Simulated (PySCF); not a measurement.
C4H5FO.
Cartesian coordinates in Å at the GFN2-xTB, normal-mode sample at 1000 K level; atoms count from 1:
```xyz
11
C4H5FO angstrom
F     -0.7387   -1.2802    1.2692
C     -0.3351   -0.8968   -0.0389
C      1.1040   -0.5247    0.0043
C      1.1643    0.8438   -0.0183
O      0.0122    1.4280   -0.2924
C     -1.1070    0.4899    0.0129
H     -0.8756   -1.6963   -0.5599
H      1.8790   -1.2972    0.3318
H      1.9741    1.5654    0.2891
H     -1.6491    0.3562   -0.9909
H     -1.6938    0.6281    0.9857
```

Method used: PySCF 2.14.0, density-fitted response routines, TDDFT wB97X-D/def2-SVPD, vertical, gas phase, core orbitals frozen in the response. The geometry is no minimum: it is one classical normal-mode sample at 1000 K about the GFN2-xTB minimum, 1.46 eV above it at that level.

Ground-to-excited transition dipoles (e·a0, same axes as the geometry; the sign carries no meaning), for the states with f of 0.002 or more among the lowest 5:

```json
{"state": "S1", "E (eV)": "5.847", "μx": "0.009", "μy": "1.039", "μz": "0.041"}
{"state": "S2", "E (eV)": "6.843", "μx": "-0.057", "μy": "-0.212", "μz": "0.314"}
{"state": "S3", "E (eV)": "7.053", "μx": "-0.094", "μy": "0.049", "μz": "-0.110"}
{"state": "S4", "E (eV)": "7.435", "μx": "0.396", "μy": "0.042", "μz": "-0.204"}
{"state": "S5", "E (eV)": "7.629", "μx": "0.133", "μy": "-0.078", "μz": "0.030"}
```

(1) What oscillator strength does each state have?

(2) Which bond between heavy atoms lies closest to the direction of the S1 transition dipole?

(3) What angle do the transition dipoles of S2 and S4 make?

(4) What peak molar absorption coefficient would the strongest computed level give as a lone Gaussian band 0.4 eV wide at half height?

Results:

(1) f = (2/3) ΔE |μ|² with ΔE in hartree (27.2114 eV).

```tsv
state	|μ|² (au)	|μ| (D)	f
S1	1.081	2.64	0.155
S2	0.146	0.97	0.025
S3	0.023	0.39	0.004
S4	0.200	1.14	0.036
S5	0.025	0.40	0.005
```

(2) C3–C4, at 4° from it; next C2–C6 at 30°.

(3) |cos θ| = |μa·μb| / (|μa| |μb|) = 0.56, so θ ≈ 56° (taken between 0 and 90°, since the signs are arbitrary).

(4) ε(max) = 2.175×10⁸ f / FWHM, with the width in cm⁻¹. S1: 2.175×10⁸ × 0.1549 / 3226 ≈ 10000 L mol⁻¹ cm⁻¹.

The TDDFT wB97X-D/def2-SVPD run behind this (11 atoms in its input) took 14 s of wall time on one thread (processor not recorded).
